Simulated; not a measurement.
**AlGa2H⁺, doublet: the ladder up to UCCSDT(Q)**

Geometry: that of the AlGa2H, triplet, kept fixed.

```yaml
atoms:
  - { symbol: Al, position_ang: [0.0000, 1.7438, 0.0311] }
  - { symbol: Ga, position_ang: [0.0000, -0.3015, 1.3929] }
  - { symbol: Ga, position_ang: [0.0000, -0.3538, -1.4424] }
  - { symbol: H, position_ang: [0.0000, -1.3444, 2.5937] }
```

Basis cc-pVDZ. Correlated methods freeze the noble-gas cores and the filled d shells of p-block atoms, which leaves 9 electrons in 44 orbitals. Prefix R: restricted or restricted open-shell reference; prefix U: unrestricted. Active spaces: frontier = (9e, 9o) about the gap. No spin–orbit coupling is included, and no scalar relativity.

Full CI isn't at hand for all of this; UCCSDT(Q) serves as the reference, and is uncertain by the last step of the cluster series or more. The frozen core follows each run's orbitals, which can shift R against U totals by a few meV for light atoms and by up to 0.1 eV past Ca.

Unrestricted rows (U) aren't spin-pure: their determinants' ⟨S²⟩ exceeds S(S+1) by up to 0.36, so they mix in states of higher spin.

```
UHF ⟨S²⟩                          : 1.109
T1 diagnostic (RCCSD)             : 0.0228
largest doubles amplitude (RCCSD) : 0.102
T1 diagnostic (UCCSD)             : 0.0809
```

```json
{"level": "UMP2", "E − E(UHF) (eV)": "-3.6111"}
{"level": "UCCSD", "E − E(UHF) (eV)": "-4.7707"}
{"level": "UCCSD(T)", "E − E(UHF) (eV)": "-5.0394"}
```

Task: Estimate how far UCCSDT(Q) in cc-pVDZ lies from UCCSD(T). The table doesn't fix it; the size of (T) and the diagnostics are the guide.

Result: UCCSDT(Q) in cc-pVDZ lies 8.0 kJ/mol below UCCSD(T), which is 31 % of the (T) step (-25.9 kJ/mol). T1 is raised, the determinant isn't spin-pure, and the rest is a large part of (T). The miss exceeds 1 kcal/mol.

The other levels:

```tsv
level	E − E(UCCSDT(Q)) (kJ/mol)	wall time
UCCSDT	2.6	–
```

Run but not shown, since their state, orbitals or frozen core can't be matched to the reference's or they repeat it: RHF, RMP2, RCCSD, RCCSD(T), BCCD(T), RCCSDT, RCCSDT(Q), CASSCF (frontier space), NEVPT2 (frontier space).
